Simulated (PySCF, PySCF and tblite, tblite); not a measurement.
# C3H7NO: conformers and averaged spectra, part 2 of 3

PySCF and tblite. Atoms count from 0. Earlier steps stand in the parts before.

### Step 8. Single-point energy, conformer 2: CAM-B3LYP/def2-TZVP

What the job is given:

```
{"job": {"xc": "CAM-B3LYP", "basis": "def2-TZVP", "kind": "sp"}, "charge": 0, "multiplicity": 1}
C     -1.694826    -0.046859     0.244050
C     -0.252267     0.372246     0.443061
C      0.721646    -0.523604    -0.306375
N      2.033425    -0.319039    -0.006983
O      0.362616    -1.347192    -1.121400
H     -1.940853    -0.081175    -0.826261
H     -1.871485    -1.055154     0.645773
H     -2.382100     0.651171     0.743608
H     -0.091377     1.404913     0.085061
H      0.019202     0.381065     1.512894
H      2.727178    -0.873711    -0.490077
H      2.334011     0.355247     0.680520
```

The log of the run:

```text
coarse grid: 9752 points
cycle   1  E = -248.3622985898  dE =  7.270e-01  |g| = 8.937e-01  |ddm| = 2.448e+00
cycle   2  E = -248.0834318492  dE =  2.789e-01  |g| = 1.550e+00  |ddm| = 3.654e+00
cycle   3  E = -248.5176076704  dE = -4.342e-01  |g| = 1.283e-01  |ddm| = 2.819e+00
cycle   4  E = -248.5203928274  dE = -2.785e-03  |g| = 6.087e-02  |ddm| = 1.016e-01
cycle   5  E = -248.5211037766  dE = -7.109e-04  |g| = 9.549e-03  |ddm| = 4.396e-02
cycle   6  E = -248.5211239422  dE = -2.017e-05  |g| = 4.317e-03  |ddm| = 9.674e-03
cycle   7  E = -248.5211289022  dE = -4.960e-06  |g| = 9.381e-04  |ddm| = 8.518e-03
final grid: 93432 points
cycle   8  E = -248.5157987949  dE = -3.536e-05  |g| = 4.754e-03  |ddm| = 3.341e-02
cycle   9  E = -248.5157972173  dE =  1.578e-06  |g| = 5.805e-03  |ddm| = 6.431e-03
cycle  10  E = -248.5158035104  dE = -6.293e-06  |g| = 1.060e-03  |ddm| = 4.269e-03
cycle  11  E = -248.5158037016  dE = -1.912e-07  |g| = 2.421e-04  |ddm| = 1.166e-03
cycle  12  E = -248.5158037144  dE = -1.288e-08  |g| = 5.280e-05  |ddm| = 4.815e-04
cycle  13  E = -248.5158037151  dE = -6.251e-10  |g| = 2.143e-05  |ddm| = 8.576e-05
converged SCF energy = -248.5158037151
```

It took 8.8 s on 1 thread of Arm Neoverse V1, shared host; peak memory 0.89 GiB.

In short: HOMO -8.80 eV, LUMO 1.54 eV; dipole 3.80 D.

### Step 9. Couplings, conformer 1: B3LYP/pcJ-1

What the job is given:

```
{"job": {"xc": "B3LYP", "basis": "pcJ-1", "kind": "j"}, "charge": 0, "multiplicity": 1}
C     -1.102862     0.939407    -0.076345
C     -0.691471    -0.523900    -0.195204
C      0.742250    -0.786309     0.233226
N      1.691979    -0.179909    -0.532004
O      1.025630    -1.472821     1.192063
H     -0.959857     1.305119     0.951878
H     -0.519268     1.592827    -0.743962
H     -2.164168     1.070682    -0.334914
H     -1.316306    -1.157177     0.448584
H     -0.825189    -0.874355    -1.233266
H      2.663610    -0.311218    -0.283481
H      1.464503     0.378088    -1.341096
```

The log of the run:

```text
coarse grid: 9752 points
cycle   1  E = -248.3369629430  dE =  5.830e-01  |g| = 9.094e-01  |ddm| = 2.640e+00
cycle   2  E = -247.6866398456  dE =  6.503e-01  |g| = 2.002e+00  |ddm| = 2.654e+00
cycle   3  E = -248.4829720474  dE = -7.963e-01  |g| = 2.790e-01  |ddm| = 2.157e+00
cycle   4  E = -248.4978286110  dE = -1.486e-02  |g| = 1.093e-01  |ddm| = 2.463e-01
cycle   5  E = -248.5000962934  dE = -2.268e-03  |g| = 2.166e-02  |ddm| = 6.336e-02
cycle   6  E = -248.5001870355  dE = -9.074e-05  |g| = 7.803e-03  |ddm| = 1.823e-02
cycle   7  E = -248.5002001754  dE = -1.314e-05  |g| = 1.389e-03  |ddm| = 6.055e-03
cycle   8  E = -248.5002005521  dE = -3.767e-07  |g| = 4.936e-04  |ddm| = 1.706e-03
final grid: 93432 points
cycle   9  E = -248.5480505440  dE = -1.037e-04  |g| = 6.739e-03  |ddm| = 1.539e-02
cycle  10  E = -248.5480345433  dE =  1.600e-05  |g| = 1.114e-02  |ddm| = 1.064e-02
cycle  11  E = -248.5480586014  dE = -2.406e-05  |g| = 2.287e-03  |ddm| = 8.131e-03
cycle  12  E = -248.5480595303  dE = -9.289e-07  |g| = 5.131e-04  |ddm| = 2.029e-03
cycle  13  E = -248.5480595767  dE = -4.637e-08  |g| = 1.065e-04  |ddm| = 3.293e-04
cycle  14  E = -248.5480595791  dE = -2.407e-09  |g| = 2.517e-05  |ddm| = 9.248e-05
cycle  15  E = -248.5480595792  dE = -1.206e-10  |g| = 8.442e-06  |ddm| = 2.168e-05
converged SCF energy = -248.5480595792

Indirect spin-spin couplings (Hz)
  i      j    bonds     total        FC       PSO       DSO        SD
  0 C    1 C    1     34.438    34.451    -0.194     0.181         -
  0 C    2 C    2     -1.659    -1.508    -0.197     0.047         -
  0 C    3 N    3      0.259     0.222     0.030     0.000     0.007
  0 C    4 O    3     -0.482    -0.491    -0.030     0.039         -
  0 C    5 H    1    135.462   133.772     1.085     0.605         -
  0 C    6 H    1    131.117   129.265     1.225     0.626         -
  0 C    7 H    1    134.908   133.174     1.164     0.570         -
  0 C    8 H    2     -3.712    -3.754     0.251    -0.210         -
  0 C    9 H    2     -4.746    -4.763     0.220    -0.203         -
  0 C   10 H    4     -0.299    -0.274     0.371    -0.396         -
  1 C    2 C    1     52.654    53.706    -1.352     0.300         -
  1 C    3 N    2    -11.313   -11.516     0.173     0.002     0.028
  1 C    4 O    2     -3.225    -4.192     0.933     0.035         -
  1 C    5 H    2     -3.106    -3.130     0.179    -0.155         -
  1 C    6 H    2     -3.607    -3.667     0.231    -0.171         -
  1 C    7 H    2     -3.267    -3.315     0.227    -0.178         -
  1 C    8 H    1    141.298   139.750     0.674     0.874         -
  1 C    9 H    1    128.102   126.179     1.049     0.874         -
  1 C   10 H    3      6.720     6.796     0.550    -0.625         -
  1 C   11 H    3     -0.206    -0.176    -0.111     0.081         -
  2 C    3 N    1    -15.639   -18.935     3.417    -0.115    -0.007
  2 C    4 O    1     28.967    15.043    14.021    -0.097         -
  2 C    5 H    3      2.694     2.615    -0.112     0.192         -
  2 C    6 H    3      1.982     2.042    -0.157     0.097         -
  2 C    7 H    3     12.347    12.317     0.347    -0.318         -
  2 C    8 H    2     -7.107    -6.820    -0.418     0.130         -
  2 C    9 H    2     -4.945    -4.971    -0.093     0.119         -
  2 C   10 H    2     -0.760     0.443    -0.721    -0.483         -
  2 C   11 H    2      5.845     7.024    -0.672    -0.507         -
  3 N    4 O    2      0.588     2.170    -2.490    -0.022     0.931
  3 N    7 H    4      0.268     0.241    -0.114     0.130     0.012
  3 N    8 H    3     -2.559    -2.581    -0.172     0.209    -0.015
  3 N    9 H    3      0.297     0.276     0.002     0.007     0.012
  3 N   10 H    1    -95.993   -93.122    -2.253    -0.318    -0.301
  3 N   11 H    1    -94.567   -91.404    -2.477    -0.324    -0.363
  4 O    7 H    4     -0.174    -0.143    -0.231     0.201         -
  4 O    8 H    3     -1.264    -1.640     0.387    -0.010         -
  4 O    9 H    3     -1.611    -1.793    -0.079     0.261         -
  4 O   10 H    3      1.247    -0.389     1.545     0.091         -
  4 O   11 H    3     -1.027    -2.443     0.949     0.467         -
  5 H    6 H    2    -13.817   -13.905     2.484    -2.396         -
  5 H    7 H    2    -14.380   -14.435     2.633    -2.579         -
  5 H    8 H    3      4.092     4.184     0.440    -0.531         -
  5 H    9 H    3     17.958    18.044     2.707    -2.793         -
  6 H    7 H    2    -14.352   -14.445     2.595    -2.502         -
  6 H    8 H    3     18.078    18.152     2.698    -2.772         -
  6 H    9 H    3      5.135     5.217     0.395    -0.477         -
  6 H   10 H    5     -0.185    -0.104     1.138    -1.220         -
  7 H    8 H    3      4.694     4.798     0.372    -0.477         -
  7 H    9 H    3      4.348     4.454     0.452    -0.558         -
  7 H   10 H    5     -0.286    -0.185     1.645    -1.746         -
  7 H   11 H    5     -0.226    -0.187     0.718    -0.757         -
  8 H    9 H    2    -14.462   -14.608     2.181    -2.034         -
  8 H   10 H    4      2.902     3.057     2.145    -2.300         -
  8 H   11 H    4      0.426     0.549     1.844    -1.967         -
  9 H   10 H    4     -0.466    -0.342     1.961    -2.085         -
  9 H   11 H    4     -0.177    -0.141    -0.966     0.930         -
 10 H   11 H    2      7.442     6.737     6.502    -5.798         -
```

It took 22 s on 1 thread of Arm Neoverse V1, shared host; peak memory 0.83 GiB.

This run: HOMO -6.90 eV, LUMO 0.42 eV; dipole 3.88 D.

### Step 10. Couplings, conformer 2: B3LYP/pcJ-1

What the job is given:

```
{"job": {"xc": "B3LYP", "basis": "pcJ-1", "kind": "j"}, "charge": 0, "multiplicity": 1}
C     -1.694826    -0.046859     0.244050
C     -0.252267     0.372246     0.443061
C      0.721646    -0.523604    -0.306375
N      2.033425    -0.319039    -0.006983
O      0.362616    -1.347192    -1.121400
H     -1.940853    -0.081175    -0.826261
H     -1.871485    -1.055154     0.645773
H     -2.382100     0.651171     0.743608
H     -0.091377     1.404913     0.085061
H      0.019202     0.381065     1.512894
H      2.727178    -0.873711    -0.490077
H      2.334011     0.355247     0.680520
```

The log of the run:

```text
coarse grid: 9752 points
cycle   1  E = -248.3352486726  dE =  5.943e-01  |g| = 9.164e-01  |ddm| = 2.661e+00
cycle   2  E = -247.6503005444  dE =  6.849e-01  |g| = 2.041e+00  |ddm| = 2.840e+00
cycle   3  E = -248.4852057988  dE = -8.349e-01  |g| = 2.757e-01  |ddm| = 2.336e+00
cycle   4  E = -248.4995067671  dE = -1.430e-02  |g| = 1.106e-01  |ddm| = 2.418e-01
cycle   5  E = -248.5018020118  dE = -2.295e-03  |g| = 2.092e-02  |ddm| = 6.062e-02
cycle   6  E = -248.5018843423  dE = -8.233e-05  |g| = 8.157e-03  |ddm| = 1.786e-02
cycle   7  E = -248.5018990320  dE = -1.469e-05  |g| = 1.327e-03  |ddm| = 6.459e-03
cycle   8  E = -248.5018993624  dE = -3.305e-07  |g| = 4.284e-04  |ddm| = 1.625e-03
final grid: 93432 points
cycle   9  E = -248.5499712107  dE = -1.025e-04  |g| = 6.645e-03  |ddm| = 1.825e-02
cycle  10  E = -248.5499560785  dE =  1.513e-05  |g| = 1.094e-02  |ddm| = 1.070e-02
cycle  11  E = -248.5499789722  dE = -2.289e-05  |g| = 2.234e-03  |ddm| = 8.010e-03
cycle  12  E = -248.5499798698  dE = -8.977e-07  |g| = 4.881e-04  |ddm| = 2.074e-03
cycle  13  E = -248.5499799140  dE = -4.422e-08  |g| = 8.061e-05  |ddm| = 3.022e-04
cycle  14  E = -248.5499799154  dE = -1.376e-09  |g| = 1.864e-05  |ddm| = 6.729e-05
cycle  15  E = -248.5499799155  dE = -6.060e-11  |g| = 7.624e-06  |ddm| = 1.588e-05
converged SCF energy = -248.5499799155

Indirect spin-spin couplings (Hz)
  i      j    bonds     total        FC       PSO       DSO        SD
  0 C    1 C    1     40.749    40.919    -0.353     0.183         -
  0 C    2 C    2     -1.461    -1.365    -0.133     0.037         -
  0 C    3 N    3     -0.496    -0.512    -0.014     0.033    -0.003
  0 C    4 O    3     -1.693    -1.826     0.136    -0.004         -
  0 C    5 H    1    137.759   136.107     1.012     0.641         -
  0 C    6 H    1    135.226   133.487     1.108     0.632         -
  0 C    7 H    1    131.930   130.071     1.272     0.587         -
  0 C    8 H    2     -4.011    -4.023     0.222    -0.210         -
  0 C    9 H    2     -3.260    -3.271     0.228    -0.217         -
  0 C   10 H    4      1.594     1.633     0.372    -0.411         -
  0 C   11 H    4      0.511     0.552     0.251    -0.292         -
  1 C    2 C    1     51.273    52.382    -1.410     0.301         -
  1 C    3 N    2    -11.179   -11.395     0.201     0.002     0.013
  1 C    4 O    2     -2.123    -3.053     0.896     0.034         -
  1 C    5 H    2     -5.020    -5.099     0.224    -0.145         -
  1 C    6 H    2     -4.459    -4.490     0.187    -0.157         -
  1 C    7 H    2     -1.900    -1.911     0.195    -0.185         -
  1 C    8 H    1    128.056   126.098     1.079     0.879         -
  1 C    9 H    1    128.813   126.857     1.074     0.882         -
  1 C   10 H    3      7.099     7.179     0.540    -0.621         -
  1 C   11 H    3      0.124     0.138    -0.097     0.083         -
  2 C    3 N    1    -16.543   -19.815     3.399    -0.113    -0.014
  2 C    4 O    1     28.914    15.110    13.904    -0.100         -
  2 C    5 H    3      2.526     2.743    -0.309     0.092         -
  2 C    6 H    3      1.909     2.010    -0.190     0.088         -
  2 C    7 H    3     11.855    11.889     0.306    -0.340         -
  2 C    8 H    2     -5.803    -5.861    -0.094     0.152         -
  2 C    9 H    2     -4.755    -4.700    -0.169     0.114         -
  2 C   10 H    2     -0.662     0.543    -0.716    -0.489         -
  2 C   11 H    2      5.991     7.168    -0.653    -0.524         -
  3 N    4 O    2      0.655     2.198    -2.427    -0.022     0.906
  3 N    5 H    4      0.159     0.143    -0.110     0.128    -0.002
  3 N    7 H    4     -0.333    -0.326    -0.142     0.134     0.000
  3 N    8 H    3      0.302     0.250     0.018     0.021     0.013
  3 N    9 H    3     -0.085    -0.132     0.040    -0.016     0.023
  3 N   10 H    1    -95.982   -93.113    -2.257    -0.313    -0.300
  3 N   11 H    1    -94.871   -91.708    -2.501    -0.311    -0.351
  4 O    5 H    4     -0.157    -0.302     0.260    -0.115         -
  4 O    7 H    4     -0.638    -0.683    -0.166     0.211         -
  4 O    8 H    3     -0.893    -1.010    -0.119     0.236         -
  4 O    9 H    3     -1.145    -1.425    -0.010     0.291         -
  4 O   10 H    3      1.183    -0.415     1.509     0.088         -
  4 O   11 H    3     -1.078    -2.477     0.931     0.468         -
  5 H    6 H    2    -15.273   -15.374     2.402    -2.302         -
  5 H    7 H    2    -13.441   -13.517     2.701    -2.626         -
  5 H    8 H    3      4.122     4.218     0.463    -0.559         -
  5 H    9 H    3     16.764    16.845     2.715    -2.795         -
  5 H   10 H    5     -0.250    -0.126     1.235    -1.359         -
  6 H    7 H    2    -13.406   -13.484     2.691    -2.613         -
  6 H    8 H    3     16.952    17.037     2.717    -2.802         -
  6 H    9 H    3      4.930     5.031     0.379    -0.480         -
  6 H   10 H    5     -0.223    -0.108     1.162    -1.277         -
  7 H    8 H    3      4.505     4.609     0.350    -0.453         -
  7 H    9 H    3      3.082     3.190     0.478    -0.587         -
  7 H   10 H    5      0.688     0.780     1.459    -1.551         -
  8 H    9 H    2    -18.741   -18.937     2.057    -1.862         -
  8 H   10 H    4     -0.999    -0.863     1.896    -2.032         -
  8 H   11 H    4     -0.453    -0.405    -0.587     0.538         -
  9 H   11 H    4     -0.206    -0.215    -1.393     1.403         -
 10 H   11 H    2      7.583     6.882     6.596    -5.895         -
```

Run time: 21 s. Hardware: 1 thread of Arm Neoverse V1, shared host; peak memory 0.83 GiB.

This run: HOMO -7.01 eV, LUMO 0.62 eV; dipole 3.78 D.

### Step 11. Excited states, conformer 1: CAM-B3LYP/def2-SVPD

What the job is given:

```
{"job": {"xc": "CAM-B3LYP", "basis": "def2-SVPD", "nstates": 8, "ntriplets": 0, "kind": "uv"}, "charge": 0, "multiplicity": 1}
C     -1.102862     0.939407    -0.076345
C     -0.691471    -0.523900    -0.195204
C      0.742250    -0.786309     0.233226
N      1.691979    -0.179909    -0.532004
O      1.025630    -1.472821     1.192063
H     -0.959857     1.305119     0.951878
H     -0.519268     1.592827    -0.743962
H     -2.164168     1.070682    -0.334914
H     -1.316306    -1.157177     0.448584
H     -0.825189    -0.874355    -1.233266
H      2.663610    -0.311218    -0.283481
H      1.464503     0.378088    -1.341096
```

The log of the run:

```text
coarse grid: 9752 points
cycle   1  E = -248.0537122793  dE =  6.820e-01  |g| = 8.329e-01  |ddm| = 4.309e+00
cycle   2  E = -247.7989974556  dE =  2.547e-01  |g| = 1.457e+00  |ddm| = 2.092e+00
cycle   3  E = -248.1987178904  dE = -3.997e-01  |g| = 1.107e-01  |ddm| = 1.364e+00
cycle   4  E = -248.2008898275  dE = -2.172e-03  |g| = 5.509e-02  |ddm| = 1.641e-01
cycle   5  E = -248.2015263757  dE = -6.365e-04  |g| = 8.398e-03  |ddm| = 6.487e-02
cycle   6  E = -248.2015438179  dE = -1.744e-05  |g| = 3.893e-03  |ddm| = 1.539e-02
cycle   7  E = -248.2015481164  dE = -4.299e-06  |g| = 8.828e-04  |ddm| = 6.672e-03
final grid: 93432 points
cycle   8  E = -248.2491667206  dE = -2.567e-05  |g| = 4.034e-03  |ddm| = 5.616e-02
cycle   9  E = -248.2491649359  dE =  1.785e-06  |g| = 5.270e-03  |ddm| = 1.082e-02
cycle  10  E = -248.2491704641  dE = -5.528e-06  |g| = 8.263e-04  |ddm| = 5.006e-03
cycle  11  E = -248.2491705958  dE = -1.316e-07  |g| = 1.828e-04  |ddm| = 9.471e-04
cycle  12  E = -248.2491706040  dE = -8.220e-09  |g| = 5.230e-05  |ddm| = 3.222e-04
cycle  13  E = -248.2491706047  dE = -6.650e-10  |g| = 1.594e-05  |ddm| = 8.821e-05
converged SCF energy = -248.2491706047

Static polarisability (au): isotropic 49.653, principal 41.364 52.601 54.994

Singlet excitations
state   eV       nm        f      main configurations
  1   5.6431    219.7   0.00070   H->L+1 0.62, H->L 0.15, H->L+3 0.10
  2   7.0703    175.4   0.01634   H->L 0.60, H->L+1 0.16, H-1->L 0.13
  3   7.1572    173.2   0.01865   H-1->L 0.68, H-1->L+1 0.12, H->L 0.10
  4   7.6376    162.3   0.16606   H-1->L+1 0.70, H->L+3 0.09
  5   8.1934    151.3   0.02763   H->L+2 0.49, H->L+3 0.19, H->L+4 0.16
  6   8.3477    148.5   0.03265   H->L+3 0.44, H->L+1 0.13, H->L+2 0.12
  7   8.4463    146.8   0.01522   H-1->L+4 0.42, H-1->L+2 0.28
  8   8.5191    145.5   0.00688   H->L+4 0.69, H->L+2 0.18
```

Run time: 19 s. Hardware: 1 thread of Arm Neoverse V1, shared host; peak memory 0.78 GiB.

This run: HOMO -8.81 eV, LUMO 1.01 eV; dipole 4.04 D; S1 5.64 eV.

[end of part 2 of 3]
